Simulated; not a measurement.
C4H6, SMILES `C=C1CC1` (charge 0, multiplicity 1).

Cartesian coordinates (Å):
```xyz
10

C      1.6275     0.2359     0.3200
C      0.3496     0.0507     0.0687
C     -0.8302    -0.8041     0.1888
C     -0.8866     0.5552    -0.5264
H      2.2087    -0.5036     0.8582
H      2.1407     1.1339    -0.0030
H     -0.8922    -1.6977    -0.4218
H     -1.3193    -0.8871     1.1527
H     -1.4125     1.3637    -0.0314
H     -0.9856     0.5530    -1.6059
```
Charge 0, spin multiplicity 1.

Frozen-core energies in 6-31g from the program at a geometry from B3LYP-D3(BJ)/def2-TZVP; the HF reference has <S^2> = 0.00 and the T1 diagnostic is 0.008.

```
level     energy (Ha)  difference from CCSDT(Q) (mHa)
--------  -----------  ------------------------------
HF         -154.82358                          407.75
MP2        -155.17645                           54.88
CCSD       -155.21872                           12.61
CCSD(T)    -155.22994                            1.39
CCSDT      -155.23050                            0.83
CCSDT(Q)   -155.23133                            0.00
```
